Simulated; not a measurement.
Species: S, charge 0, triplet.

Total energies in hartree. Open shells are spin-unrestricted; no spin-orbit coupling. Cores are frozen in correlated methods. No relativity.

```tsv
species	HF/aug-cc-pV(T+d)Z	CCSD(T)/aug-cc-pV(T+d)Z	HF/aug-cc-pV(Q+d)Z	CCSD(T)/aug-cc-pV(Q+d)Z	CCSDT(Q)/aug-cc-pV(Q+d)Z
1: S (triplet)	-397.50998	-397.65728	-397.51275	-397.66870	-397.66972
2: S+ (quartet)	-397.17030	-397.28417	-397.17322	-397.29174	-397.29255
```

Work out the first ionisation energy (S+ (quartet) against S (triplet)) in eV: take Hartree-Fock from aug-cc-pV(Q+d)Z, extrapolate the CCSD(T) correlation energy as X^-3 (X = 3, 4), and add CCSDT(Q) - CCSD(T) in aug-cc-pV(Q+d)Z. 1 hartree = 27.211 eV.


Species 1: correlation (64·(-0.15595) - 27·(-0.14730))/37 = -0.16226; step -0.00102; E1 = -397.51275 + (-0.16226) + (-0.00102) = -397.67603
Species 2: correlation (64·(-0.11852) - 27·(-0.11387))/37 = -0.12191; step -0.00081; E2 = -397.17322 + (-0.12191) + (-0.00081) = -397.29594
-1·E1 +1·E2 = 0.38009 hartree = 10.34 eV. Measured: 10.36 eV (NIST values in pymatgen's periodic table), between the lowest fine-structure levels. The composite differs from it by -0.02 eV; core, relativistic and spin-orbit terms are not in it.
